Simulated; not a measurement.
The multiplicity was assumed; other spin states weren't computed. The geometry has D3d symmetry (within 0.05 Å) and had no frequency check at the DFT level, so a distortion to lower symmetry isn't ruled out.

The numbers are results of frozen-core CCSD(T)/def2-SVP // CAM-B3LYP-D3(BJ)/def2-SVP run with an electronic-structure code, not measurements. The restricted HF reference is unstable towards unrestricted orbitals.

Input:
```yaml
crystal:
  periodic: [false, false, false]
  atoms:
    - { symbol: C, position_ang: [0.20245, 2.063918, 0.031579] }
    - { symbol: C, position_ang: [0.953797, 1.497183, 1.067564] }
    - { symbol: C, position_ang: [0.663642, 1.431671, -1.183059] }
    - { symbol: C, position_ang: [1.773841, 0.54125, -0.928467] }
    - { symbol: C, position_ang: [1.949586, 0.533721, 0.459846] }
    - { symbol: C, position_ang: [-1.241771, 1.646331, 0.213134] }
    - { symbol: C, position_ang: [0.029042, 0.701208, 1.842481] }
    - { symbol: C, position_ang: [-1.323757, 0.839646, 1.354146] }
    - { symbol: C, position_ang: [-0.41881, 0.682669, -1.766241] }
    - { symbol: C, position_ang: [-1.565933, 0.788135, -0.902664] }
    - { symbol: C, position_ang: [1.323757, -0.839637, -1.354125] }
    - { symbol: C, position_ang: [-0.029042, -0.7012, -1.842461] }
    - { symbol: C, position_ang: [1.565932, -0.788124, 0.902682] }
    - { symbol: C, position_ang: [1.241771, -1.646322, -0.213114] }
    - { symbol: C, position_ang: [0.418809, -0.68266, 1.766259] }
    - { symbol: C, position_ang: [-1.773842, -0.54124, 0.928487] }
    - { symbol: C, position_ang: [-0.663642, -1.43166, 1.183078] }
    - { symbol: C, position_ang: [-1.949585, -0.533711, -0.459826] }
    - { symbol: C, position_ang: [-0.953796, -1.497175, -1.067544] }
    - { symbol: C, position_ang: [-0.20245, -2.063907, -0.031559] }
basis:
  gaussian: { orbitals: def2-SVP }
correlation:
  method: ccsd_t
```

Output:

```
Functional definition: HF
2944 factors; integrals over basis functions are off by at most 1.3e-3 eV
mean field evaluation 1: about -20559.6747 eV, gradient 4.6e1 eV
mean field evaluation 2: about -20563.5040 eV, gradient 4.5e1 eV
mean field evaluation 4: about -20570.9243 eV, gradient 1.1e1 eV
mean field evaluation 8: about -20571.1892 eV, gradient 3.1e-1 eV
mean field evaluation 16: about -20559.6747 eV, gradient 4.6e1 eV
mean field evaluation 32: about -20567.9999 eV, gradient 1.0e0 eV
mean field evaluation 64: about -20568.1148 eV, gradient 4.4e-3 eV
mean field -20571.18959522 eV, -755.9772739711 hartree, gradient 2.8e-6 eV, S^2 0.000000; 1 other end points of the search recorded, 0 dependent functions left out; unrestricted orbitals would lower it
mean field evaluation 96: about -20576.3533 eV, gradient 9.8e-4 eV
mean field evaluation 128: about -20575.2846 eV, gradient 2.1e-4 eV
mean field evaluation 160: about -20572.1546 eV, gradient 7.0e-1 eV
mean field evaluation 192: about -20571.1459 eV, gradient 5.3e-1 eV
determinant -20571.18959522 eV, -755.9772739711 hartree, with singles and doubles -20642.55692104 eV, -758.5999748205 hartree
determinant -20568.00593805 eV, -755.8602767283 hartree, with singles and doubles -20639.83567221 eV, -758.4999707705 hartree
unrestricted determinant -20576.35327115 eV, -756.1670355616 hartree, S^2 5.2042
20 core orbitals not correlated
reference -20571.18959522 eV, -755.9772739711 hartree; 40, 40 occupied and 220, 220 virtual orbitals, 2944 factors
second order -74.49028993 eV of doubles, -0.00000000 eV of singles
cycle   1  -71.37839386 eV  change   -1.1e-2 eV  update   2.8e-3
cycle   2  -71.37454427 eV  change    3.8e-3 eV  update   1.9e-3
cycle   3  -71.37420169 eV  change    3.4e-4 eV  update   1.1e-3
cycle   4  -71.37770105 eV  change   -3.5e-3 eV  update   3.2e-4
cycle   5  -71.37897099 eV  change   -1.3e-3 eV  update   1.3e-4
cycle   6  -71.37852994 eV  change    4.4e-4 eV  update   8.0e-5
cycle   7  -71.37831624 eV  change    2.1e-4 eV  update   4.6e-5
cycle   8  -71.37832290 eV  change   -6.7e-6 eV  update   3.8e-5
perturbative correction -5.36439342 eV, -0.1971378220 hartree
Total energy: -20647.93231153 eV, -758.7975167776 hartree
```

Cost: very roughly 70 core-minutes.
